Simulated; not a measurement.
Elastic constant C44 (GPa) of 31 elemental solids other than molecular ones, computed with PBEsol (PAW) and with r²SCAN (PAW). The set holds measured phases with no doubt noted on the run or the magnetic state but for the caveats below. 7 more of the class have both values but aren't in it, for one of these reasons: built or high-temperature cells, doubts on the run or the magnetic state, unlike cells, values of zero, layered or molecular crystals. Solids without a value at one level (not run, failed, or a magnetic order lost), or held back for tests, aren't counted.

Every twentieth of the way through the set, in order of the shift (worked out from unrounded values):

| solid | PBEsol | r²SCAN | shift (%) |
|---|---|---|---|
| fcc Sr | 12.4 | 8.93 | -28 |
| double-hcp La | 16.5 | 12.3 | -26 |
| fcc Pt | 76.3 | 58.7 | -23 |
| fcc Au | 39.6 | 31.7 | -19.9 |
| fcc Ag | 55.8 | 45.7 | -18.2 |
| bcc Cs | 1.48 | 1.23 | -17.4 |
| bcc Ba | 11.3 | 9.36 | -16.9 |
| fcc Pb | 20.2 | 17.1 | -15.5 |
| hcp Y | 26.4 | 23.3 | -11.9 |
| fcc Rh | 211 | 197 | -6.5 |
| hcp Re | 174 | 164 | -5.8 |
| hcp Tc | 149 | 140 | -5.7 |
| fcc Cu | 95.9 | 93.7 | -2.3 |
| fcc Ir | 283 | 277 | -2.2 |
| hcp Os | 278 | 276 | -0.8 |
| bcc Na | 6.54 | 6.49 | -0.7 |
| hcp Cd | 15.9 | 16.6 | +4.1 |
| hcp Mg | 19.3 | 22.2 | +15.0 |
| hcp Ti | 43.0 | 51.7 | +20 |
| fcc Ca | 14.3 | 17.4 | +22 |
| hcp Zr | 22.2 | 34.4 | +55 |

The shift from PBEsol to r²SCAN has a median of -5.8 %, and eight in ten lie between -23 % and +20 %; r²SCAN is the larger in 8 of 31. Each level is at its own cell, so the shift holds the change of volume too.

The program's runs of these crystals have no spin polarisation. A magnetic state wasn't tried for fcc Pd, hcp Sc, fcc Pt, hcp Ti, hcp Y, fcc Rh with meta-GGA or hybrid levels, which favour moments.

Spin–orbit coupling is left out, also for the solids with elements from indium on (fcc Pt, hcp Os, bcc Ba, double-hcp La, hcp Tl, fcc Ir, hcp Re, bcc Cs, fcc Pb, fcc Au); its size isn't shown.

Each level is taken at its own relaxed cell. The program's density-functional and Hartree–Fock values are scalar-relativistic unless marked +SOC, with PAW data made under PBE.
